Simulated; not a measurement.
The same path of BFH3N (6 atoms, charge 0, multiplicity 1) was run twice with different band settings. Lost on the way: B1–F2, B1–H3. Made: F2–H3.

These are results of RKS PBE0-D4/def2-SVP, not measurements.

Relaxed end points:

```xyz
6
Properties=species:S:1:pos:R:3
B 0.146 0.021 0.040
F 0.226 -0.453 1.288
H 1.141 0.463 -0.486
N -1.077 -0.004 -0.623
H -1.922 -0.369 -0.200
H -1.192 0.342 -1.565
```

```xyz
6
Properties=species:S:1:pos:R:3
B -0.391 0.007 -0.239
F 2.001 -0.081 1.397
H 1.226 -0.046 0.853
N -1.533 0.034 -0.986
H -2.422 -0.313 -0.636
H -1.559 0.400 -1.935
```

Common settings: movable images 7; climbing image yes; spring 5.0 eV/Å²; optimiser quadratic models (default); start path through a guess of the saddle point; iteration limit 60; end points relaxed.

| run | force threshold |
| --- | --- |
| 1 | 0.05 eV/Å |
| 2 | 0.2 eV/Å |

Task: What does each run give, and how far can it be trusted?

Result: Run 1: converged after 20 iterations, highest image 4.732 eV above the first end. Neighbouring images differ by up to 2.5 eV, so the band resolves the path poorly. A vibrational analysis at the climbing image gives one clearly imaginary mode, 721i cm⁻¹: a first-order saddle point.
Run 2: converged after 17 iterations, highest image 4.732 eV above the first end. The threshold of 0.2 eV/Å is loose, so the images may lie well off the minimum-energy path. Neighbouring images differ by up to 2.5 eV, so the band resolves the path poorly. Another band between the same ends (7 images) ends at a top of the same energy, where a vibrational analysis finds 1 clearly imaginary mode.
The orbitals stay closed-shell, which can raise the energy where a bond breaks towards radicals; this wasn't checked here.

Wall time of the runs: PBE0-D4/def2-SVP relaxation (2 runs, 6 atoms), 5.4 to 37 s each; PBE0-D4/def2-SVP vibrational analysis, 31 s; PBE0-D4/def2-SVP path search (2 runs, 6 atoms), 2.4 to 2.8 min each. They ran on one thread of Arm Neoverse V1. Launch command: `dft run input.yaml --threads 1 --pin off --max-ram 2048MiB --backend cpu --events-out ev --progress --plain --runs-dir out`. This isn't a like-for-like benchmark. The hosts were shared, and the program was a development build.
